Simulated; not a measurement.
Results of HSE06 (plane waves, PAW) for antifluorite Na2Se.

From the output:

```
WARN output.stress: scf.exx.energy_threshold = 1e-6 eV is looser than the 3e-8 eV advised for a stress under a hybrid functional (1e-8 eV for each atom of the …
Crystal: 3 atoms, lattice volume = 79.415 Å³
Basis set: ecut = 460 eV, 1807 PW (Γ), exchange–correlation on 72×72×72 points (8 copies of the dense FFT grid, shifted against one another)
Bands: 21, of which v1, the nominal top of the filled ones, is band 17 counted from 1 (16 counted from 0)
Symmetry: 48 space group operations
Space group: Fm-3m (ITA 225), of the structure as read, at distance tolerance 4.3e-5 Å
k-points: 16 of 216
SCF iter   1: F=—  HF=-8445.129707 eV  |F-HF|=—  |Δ(HF+E_count)|=         —  Δρ=9.04e-4  dr2=1.72e-3
SCF iter   2: F=-8445.129357 eV  HF=-8445.129436 eV  |F-HF|=7.89e-5  |Δ(HF+E_count)|=   2.71e-4  Δρ=3.44e-4  dr2=9.62e-5
Crystal: 3 atoms, lattice volume = 79.415 Å³
Initial density: handed on by an earlier stage of this run
  ...
Crystal: 3 atoms, lattice volume = 79.415 Å³
SCF iter   4: F=—  HF=-8447.129652 eV  |F-HF|=—  |Δ(HF+E_count)|=   1.47e-8  Δρ=2.60e-6  dr2=2.13e-9
SCF iter   5: F=-8447.129652 eV  HF=-8447.129652 eV  |F-HF|=7.46e-11  |Δ(HF+E_count)|=   2.68e-9  Δρ=4.67e-7  dr2=9.60e-11
SCF 3 converged in 5 iterations: F = -8447.129652 eV  dr2 = 9.60e-11
Free energy (F): -8447.129652 eV
Internal energy: -8447.129652 eV  (E = F + TS)
E sigma→0 (E₀):  -8447.129652 eV
Fermi energy:    3.479005 eV
--- Forces (eV/Å), atoms counted from 1 ---
  atom   1  Na     0.00000000     0.00000000     0.00000000
  atom   2  Na    -0.00000000    -0.00000000     0.00000000
  atom   3  Se    -0.00000000     0.00000000     0.00000000
--- Stress (GPa, compression-positive) ---
       -0.248344      -0.000000      -0.000000
       -0.000000      -0.248344      -0.000000
       -0.000000      -0.000000      -0.248344
  P = ⅓ Tr σ = -0.2483 GPa (-2.483 kbar)
```

### Question
Write an input file that produces this run.

### Answer
Several could match; the one computed here: 
Input:
```yaml
crystal:
  lattice:
    - [0.0, 3.4116, 3.4116]
    - [3.4116, 0.0, 3.4116]
    - [3.4116, 3.4116, 0.0]
  atoms:
    - { symbol: Na, position: [0.25, 0.25, 0.25] }
    - { symbol: Na, position: [0.75, 0.75, 0.75] }
    - { symbol: Se, position: [0.0, 0.0, 0.0] }
basis:
  ecutwfc: 460
  ecutrho_ratio: 4
  xc_grid: 2
kpoints:
  mp_grid: { grid: [6, 6, 6] }
hamiltonian:
  xc: hse06
  dispersion: none
  pseudopotentials: { kind: paw }
scf:
  occupations: { method: fermi_dirac, width: 0.01 }
  convergence: { dr2_threshold: 0.0000000003 }
output:
  forces: true
  stress: true
  eigenvalues: true
```

The PAW data were made under PBE.

Note: cell and atoms aren't relaxed at this level (pressure -0.2 GPa).

Cost on a shared machine: roughly 80 core-seconds.
